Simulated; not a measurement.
For 1T (CdI2-type) ZrTe₂, PBEsol (PAW) gives:

| Item | Result |
|---|---|
| lattice parameter a | 3.872 Å |
| lattice parameter c | 6.593 Å |
| enthalpy of formation | -0.890 eV/atom |

### Question
What does PBE0 (plane waves, PAW) give for the same quantities?

### Answer

- lattice constant a: 4.009 Å (goes up by 3.5 %)
- lattice parameter c: 7.026 Å (increases by 6.6 %)
- formation enthalpy: -1.079 eV/atom (moves by -0.189 eV/atom)

Changes are worked out from the printed values.

The two levels also differ in electronic state: PBEsol leaves the bands overlapping (18×18×8 k-mesh), while PBE0 opens a gap of 0.47 eV on a coarser 9×9×4 mesh. Real ZrTe₂ is a semimetal, so the PBE0 cell and enthalpy belong to a state that is too insulating.

Unless a cell is named, each level is at its own relaxed cell (PBEsol 28.53, PBE0 32.60 Å³/atom).

Levels without +SOC leave out spin–orbit coupling, which shifts energies and cells of such heavy elements.

Caveats: the cell comes from a level without a dispersion term, which matters for the spacing of layers, chains or molecules (PBEsol, PBE0); the relaxation could not lower the start's symmetry, so the cell can be a saddle point above a distorted one (PBEsol, PBE0). The program's density-functional and Hartree–Fock values are scalar-relativistic unless marked +SOC, with PAW data made under PBE.

The program is a first-principles code.
